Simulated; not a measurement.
The input, for the program:

```yaml
crystal:
  periodic: [false, false, false]
  atoms:
    - {symbol: Se, position_ang: [0.000000, 0.000000, 0.000000]}
    - {symbol: Se, position_ang: [0.000000, 0.000000, 2.520600]}
basis:
  gaussian: {orbitals: STO-3G}
total_charge: -1
magnetization: {spin_polarized: true, initial_magnetization: 1}
hamiltonian: {xc: hf}
output: {orbitals: {seedname: orbitals}}
```

```sh
$ dft run in.yaml --threads 1 --pin off --events-out ev --progress --plain --max-ram 2393MiB
```

Q: Roughly how long does this take on 1 thread of INTEL XEON PLATINUM 8581C, shared host, and how much host memory?

A: 1.1 s wall and 0.2 GiB.

```
351 factors; integrals over basis functions are off by at most 1.3e-5 eV
mean field evaluation 1: about -129172.1345 eV, gradient 1.6e0 eV
mean field evaluation 2: about -129172.1480 eV, gradient 1.6e0 eV
mean field evaluation 4: about -129172.1717 eV, gradient 6.8e-2 eV
mean field evaluation 8: about -129172.1718 eV, gradient 5.1e-6 eV
mean field evaluation 16: about -129172.3769 eV, gradient 1.4e-5 eV
mean field evaluation 32: about -129170.3040 eV, gradient 6.1e0 eV
mean field evaluation 64: about -129168.5918 eV, gradient 9.9e0 eV
mean field -129172.37689999 eV, -4746.9972948929 hartree, gradient 1.4e-5 eV, S^2 0.768870; 3 other end points of the search recorded, 0 dependent functions left out
reference -129172.37689999 eV, -4746.9972948929 hartree; 35, 34 occupied and 1, 2 virtual orbitals, 351 factors
Total energy: -129172.37689999 eV, -4746.9972948929 hartree
```

Hardware: one thread of Intel Xeon Platinum 8581C. The machine was shared with other jobs. The program was a development build.
